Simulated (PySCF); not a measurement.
Static response to an electric field

Compound: C5H7N.
Numbering: `[CH2:1]=[CH:2][C:3](=[NH:4])[CH:5]=[CH2:6]` (hydrogens: H7, H8 on C1; H9 on C2; H10 on N4; H11 on C5; H12, H13 on C6)

Structure used (GFN2-xTB), in Å, numbered top down from 1:
```
atom  x, y, z in Å
C1     2.5063    0.0792   -0.1519
C2     1.2990   -0.3991   -0.4220
C3     0.0668    0.1774    0.1296
N4     0.1611    1.1833    0.9003
C5    -1.1841   -0.4911   -0.2820
C6    -2.4001   -0.1275    0.1043
H7     3.3999   -0.3561   -0.5654
H8     2.6167    0.9292    0.4988
H9     1.1739   -1.2537   -1.0741
H10   -0.7248    1.5384    1.2510
H11   -1.0655   -1.3364   -0.9477
H12   -3.2818   -0.6503   -0.2254
H13   -2.5719    0.7071    0.7668
```

Level: B3LYP/def2-SVPD (PySCF), static field, nuclei fixed, core orbitals frozen in the response. The polarisability tensor in these axes (au):

```
x   101.09   1.72  -3.58
y     1.72  58.30  11.57
z    -3.58  11.57  52.46
```

Problem. What are the eigenvalues, a third of the trace, and Δα (Δα² = ½Σ(αi − αj)² over the three pairs)?

Solution. Principal values 43.19, 67.29 and 101.37 au; mean 70.62 au = 10.46 Å³ = 11.64 × 10⁻⁴⁰ C²·m²/J; Δα = 50.63 au (72 % of the mean).

Problem. What is the dipole moment, and where does it point?

Solution. (-1.35, -1.21, -0.82) D, 1.99 D in size, pointing from the negative to the positive side. Measured along this direction, the outermost atoms are H8 at the negative end and H12 at the positive end.

Problem. Orientational against electronic polarisability at 400 K (dilute gas, rigid molecules)?

Solution. In Gaussian units μ²/3kT = 23.88 Å³ against 10.46 Å³, a ratio of 2.28; the Debye molar polarisation (4π/3)N_A(α + μ²/3kT) is 86.6 cm³/mol, leaving out the vibrational part.

Problem. Refractivity n − 1 of an ideal gas of it at 500 K and 1 atm, from the electronic α?

Solution. N = p/kT = 1.4678 × 10¹⁹ cm⁻³, so n − 1 = 2π × N × 10.46 × 10⁻²⁴ cm³ = 965 × 10⁻⁶ at long wavelengths.

Problem. Sum over states: ᾱ = Σ f/ω², ω in Eh. What share falls to these 8 lowest TDDFT singlets (eV, f)? 3.79, 0.0012; 4.62, 0.0430; 5.27, 0.2150; 6.27, 0.0000; 6.55, 0.0003; 6.61, 0.3481; 6.76, 0.0144; 7.01, 0.0759.

Solution. They add up to 14.58 au, 20.6 % of the 70.62 au; the largest single term is 5.91 au, from the state at 6.61 eV. Terms in order: 0.06, 1.49, 5.73, 0.00, 0.01, 5.91, 0.23, 1.14 au. Higher excitations give the rest. The strengths listed sum to 0.698.

Problem. Give the eigenvalues of the traceless quadrupole moment Θ = ½Σq(3rr − r²1), origin at the centre of nuclear charge.

Solution. -6.13, -2.32, 8.45 D·Å. The values depend on the origin, since the dipole doesn't vanish. The electronic extent ⟨r²⟩ about the same centre is 658 bohr², a root-mean-square distance of 2.05 Å for the 44 electrons.

Problem. Rayleigh depolarisation ratio (linearly polarised light, static tensor)?

Solution. ρ = 3Δα²/(45ᾱ² + 4Δα²) = 7690.9/(224398 + 10254.5) = 0.0328.

The structure is a single GFN2-xTB conformer in the gas phase; no vibrational or solvent corrections.

These values come from a run that also computed excited states. The run took 16 s on x86-64 server, one thread, shared host.
